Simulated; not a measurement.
`C[SiH2]O`. Total charge 0; spin multiplicity 1.

```xyz
9

C    -0.338   -0.603   -0.948
Si    0.310    0.634    0.286
O    -0.259    0.366    1.813
H     0.026   -0.362   -1.951
H    -1.430   -0.596   -0.971
H    -0.007   -1.617   -0.709
H    -0.147    2.003   -0.059
H     1.802    0.594    0.272
H     0.043   -0.420    2.269
```

Task: List the harmonic frequencies (cm⁻¹, unscaled) at PBE0-D4/def2-TZVP. (Best estimate.)

Result: The calculation gave: 167, 171, 254, 497, 676, 696, 756, 844, 880, 902, 949, 967, 1276, 1445, 1448, 2188, 2238, 3046, 3127, 3137, 3930.

Task: Is this a minimum?

Result: Yes, all 21 modes are real.

Task: Give the ideal-gas thermochemistry at 298.15 K and 1 bar (rigid rotor, harmonic oscillator; point group C1, symmetry number 1).

Result: Zero-point energy 177.0 kJ/mol; H(298) − E = 193.6 kJ/mol; entropy 296.6 J/(mol·K), of which translation 160.4, rotation 99.0, vibration 37.2; G(298) − E = 105.2 kJ/mol.

Task: And at 400, 500, 600, 800 and 1000 K?

Result: 
```csv
T (K),H − E (kJ/mol),S (J/mol/K),G − E (kJ/mol)
400,203.1,323.7,73.6
500,214.0,347.9,40.0
600,226.1,370.1,4.1
800,253.4,409.2,-74.0
1000,283.6,442.9,-159.2
```

Task: Rotational constants (cm⁻¹)?

Result: 0.6597, 0.2162, 0.1806.

Wall times of runs on this molecule (9 atoms): PBE0-D4/def2-TZVP relaxation, 23 s; PBE0-D4/def2-TZVP vibrational analysis, 2.1 min. They ran on 2 threads (processor not recorded). The program was a development build.
